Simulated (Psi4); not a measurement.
# BNH4S (SMILES NBS) at PBE0/def2-SVPD

What is the vertical singlet–triplet gap of BNH4S at PBE0/def2-SVPD? 

Program for the calculation: Psi4 1.11.

2 further runs of the same task are left out: 2 set aside as unsound or not needed.

**1. The system as given**

BNH4S: 7 atoms, total charge 0, spin state singlet. SMILES: `NBS`. The coordinates come from a PBE0-D4/def2-TZVP relaxation. This is one conformer, not always the lowest.

Bond lengths: N1–B2 1.391 Å, B2–S3 1.816 Å, N1–H4 1.006 Å, N1–H5 1.004 Å, B2–H6 1.194 Å, S3–H7 1.339 Å. Angles: N1–B2–S3 120.0°, N1–B2–H6 119.9°, S3–B2–H6 120.1°, B2–N1–H4 124.2°, B2–N1–H5 121.9°, B2–S3–H7 96.3°, H4–N1–H5 113.8°.

**2. Energy and gradient at PBE0/def2-SVPD**

Contents of input.dat:

```
memory 1600 mb

molecule geom {
  0 1
  N     -0.919200     0.393200    -0.612100
  B      0.157000     0.144300     0.234100
  S      1.088800    -1.407600     0.086000
  H     -1.235600    -0.240300    -1.326500
  H     -1.454400     1.241200    -0.555600
  H      0.466100     0.952200     1.056600
  H      1.958600    -1.151000     1.071800
  symmetry c1
  no_reorient
  no_com
}

set {
  basis def2-SVPD
  puream true
  e_convergence 1e-09
  d_convergence 1e-08
  scf_type pk
  dft_radial_points 99
  dft_spherical_points 590
}

e, wfn = gradient('pbe0', return_wfn=True)
oeprop(wfn, 'MULLIKEN_CHARGES', 'QUADRUPOLE', 'MAYER_INDICES')
```

The run is started by

```bash
$ psi4 -n 1 input.dat output.dat
```

output.dat:

```text
[...]
  Running in c1 symmetry.
[...]
  Nuclear repulsion =   89.580008286477721
[...]
  Multiplicity = 1
[...]
  Nalpha       = 16
  Nbeta        = 16
[...]
    Number of basis functions: 99
[...]
   @RKS iter   1:  -479.62774261522156   -2.04917e-01   6.97788e-03 ADIIS/DIIS
[...]
   @RKS iter  11:  -479.85914844870126   -7.67386e-12   3.03999e-09 DIIS
[...]
  @RKS Final Energy:  -479.85914844870126
   => Energetics <=
    Nuclear Repulsion Energy =             89.5800082864777210
    One-Electron Energy =                -837.4870928737710756
    Two-Electron Energy =                 296.7248265551722852
    DFT Exchange-Correlation Energy =     -28.6768904165801217
    Empirical Dispersion Energy =           0.0000000000000000
    VV10 Nonlocal Energy =                  0.0000000000000000
    Total Energy =                       -479.8591484487012622
[...]
  -Total Gradient:
     Atom            X                  Y                   Z
    ------   -----------------  -----------------  -----------------
       1       -0.000670665684     0.000387931846    -0.000377661352
       2        0.000576612194     0.000755962850     0.001045711291
       3        0.001339812245     0.002869063165     0.003146265231
       4        0.001245680186     0.002529197244     0.002836672091
       5        0.002052466120    -0.003285924865    -0.000237521964
       6       -0.001434960505    -0.002829863779    -0.003214984011
       7       -0.003110740106    -0.000421697384    -0.003197089881
[...]
 Multipole Moments:
 ------------------------------------------------------------------------------------
     Multipole            Electronic (a.u.)      Nuclear  (a.u.)        Total (a.u.)
 ------------------------------------------------------------------------------------
 L = 1.  Multiply by 2.5417464519 to convert [e a0] to [Debye]
 Dipole X            :        -22.2277867           21.7433778           -0.4844089
 Dipole Y            :         34.9178692          -34.4791870            0.4386822
 Dipole Z            :          2.6538030           -2.8192824           -0.1654794
 Magnitude           :                                                    0.6741494
 L = 2.  Multiply by 1.3450342976 to convert [e a0^2] to [Debye ang]
 Quadrupole XX       :       -134.7922589          116.7768996          -18.0153592
 Quadrupole XY       :        107.1723948         -108.0499351           -0.8775403
[...]
  Mulliken Charges: (a.u.)
   Center  Symbol    Alpha    Beta     Spin     Total
       1     N     3.53726  3.53726  0.00000 -0.07451
       2     B     2.47617  2.47617  0.00000  0.04767
       3     S     8.29925  8.29925  0.00000 -0.59850
       4     H     0.47975  0.47975  0.00000  0.04050
       5     H     0.48040  0.48040  0.00000  0.03919
       6     H     0.35330  0.35330  0.00000  0.29340
       7     H     0.37387  0.37387  0.00000  0.25226
   Total alpha = 16.00000, Total beta = 16.00000, Total charge = -0.00000
  Mayer Bond Indices:
[...]
```

Run time: 24 s. Hardware: 1 thread of AMD EPYC 7R43 (Zen 3), shared host; peak memory 0.75 GiB.

**3. The triplet at the same level**

Contents of run.py:

```python
import psi4

psi4.set_memory('1600 MB')
psi4.set_num_threads(1)
psi4.core.set_output_file('psi4.out', False)

m = psi4.geometry("""
0 3
N     -0.919200     0.393200    -0.612100
B      0.157000     0.144300     0.234100
S      1.088800    -1.407600     0.086000
H     -1.235600    -0.240300    -1.326500
H     -1.454400     1.241200    -0.555600
H      0.466100     0.952200     1.056600
H      1.958600    -1.151000     1.071800
symmetry c1
no_reorient
no_com
""")

options = {'reference': 'uks', 'puream': True, 'e_convergence': 1e-09, 'd_convergence': 1e-08, 'scf_type': 'pk', 'dft_radial_points': 99, 'dft_spherical_points': 590, 'maxiter': 200}
psi4.set_options(options)

result, w = psi4.gradient('pbe0/def2-SVPD', molecule=m, return_wfn=True)
print('gradient / Eh bohr^-1')
print(result.np.round(6))
print(f'energy = {w.energy():.10f} Eh')
```

The run is started by

```bash
$ python run.py
```

psi4.out:

```text
[...]
  Running in c1 symmetry.
[...]
  Nuclear repulsion =   89.580008286477721
[...]
  Multiplicity = 3
[...]
  Nalpha       = 17
  Nbeta        = 15
[...]
    Number of basis functions: 99
[...]
   @UKS iter   1:  -479.31928181824100    1.03543e-01   7.87619e-03 ADIIS/DIIS
[...]
   @UKS iter  16:  -479.65490378404297   -1.30740e-12   2.62315e-09 DIIS
[...]
   @S^2 Observed:                2.009388918E+00
[...]
    Orbital Energies [Eh]
    ---------------------
    Alpha Occupied:
       1A    -89.070835     2A    -14.428939     3A     -8.064624
       4A     -6.736553     5A     -6.008855     6A     -6.004114
       7A     -5.998936     8A     -0.921303     9A     -0.799435
      10A     -0.558240    11A     -0.551871    12A     -0.449595
      13A     -0.413398    14A     -0.386321    15A     -0.337584
      16A     -0.317844    17A     -0.068799
    Alpha Virtual:
      18A     -0.007991    19A      0.025529    20A      0.032972
      21A      0.047610    22A      0.060461    23A      0.073034
      24A      0.091372    25A      0.118575    26A      0.119799
[...]
  @UKS Final Energy:  -479.65490378404297
   => Energetics <=
    Nuclear Repulsion Energy =             89.5800082864777210
    One-Electron Energy =                -836.5708435140097663
    Two-Electron Energy =                 295.9911362787093481
    DFT Exchange-Correlation Energy =     -28.6552048352203599
    Empirical Dispersion Energy =           0.0000000000000000
    VV10 Nonlocal Energy =                  0.0000000000000000
    Total Energy =                       -479.6549037840429719
[...]
 Multipole Moments:
 ------------------------------------------------------------------------------------
     Multipole            Electronic (a.u.)      Nuclear  (a.u.)        Total (a.u.)
 ------------------------------------------------------------------------------------
 L = 1.  Multiply by 2.5417464519 to convert [e a0] to [Debye]
 Dipole X            :        -22.1295455           21.7433778           -0.3861677
 Dipole Y            :         34.1777124          -34.4791870           -0.3014746
 Dipole Z            :          2.2582128           -2.8192824           -0.5610696
 Magnitude           :                                                    0.7448567
[...]
  -Total Gradient:
     Atom            X                  Y                   Z
    ------   -----------------  -----------------  -----------------
       1        0.052417608262     0.001423465550     0.050144212709
       2       -0.050517599696    -0.017678979109    -0.059073497893
       3       -0.001576264085     0.019701836828     0.011511297400
       4        0.004287372727     0.001827888604     0.005227126150
       5        0.002991411370    -0.004262665405    -0.000002867853
       6       -0.003454695900    -0.000249375777    -0.003404216526
       7       -0.004149709195    -0.000757680491    -0.004400856555
[...]
```

The script printed:

```text
gradient / Eh bohr^-1
[[ 5.2418e-02  1.4230e-03  5.0144e-02]
 [-5.0518e-02 -1.7679e-02 -5.9073e-02]
 [-1.5760e-03  1.9702e-02  1.1511e-02]
 [ 4.2870e-03  1.8280e-03  5.2270e-03]
 [ 2.9910e-03 -4.2630e-03 -3.0000e-06]
 [-3.4550e-03 -2.4900e-04 -3.4040e-03]
 [-4.1500e-03 -7.5800e-04 -4.4010e-03]]
energy = -479.6549037840 Eh
```

Run time: 43 s. Hardware: 1 thread of AMD EPYC 7R43 (Zen 3), shared host; peak memory 0.75 GiB.

**4. What came out**

At PBE0/def2-SVPD:

| quantity | value |
| --- | --- |
| singlet: total energy | -479.85915 Eh |
| singlet: dipole moment | 1.71 D |
| singlet: HOMO energy | -7.25 eV |
| singlet: LUMO energy | 0.14 eV |
| singlet: HOMO–LUMO gap | 7.39 eV |
| singlet: largest force on an atom | 0.232 eV/Å |
| triplet: total energy | -479.65490 Eh |
| triplet: dipole moment | 1.89 D |
| triplet: HOMO energy (highest over α and β) | -1.87 eV |
| triplet: ⟨S²⟩ | 2.009 |
| triplet: largest force on an atom | 4.099 eV/Å |
| vertical energy of the triplet above the singlet | 5.558 eV |

**Reading.** At this shape the triplet lies 5.56 eV (536 kJ/mol) above the singlet.
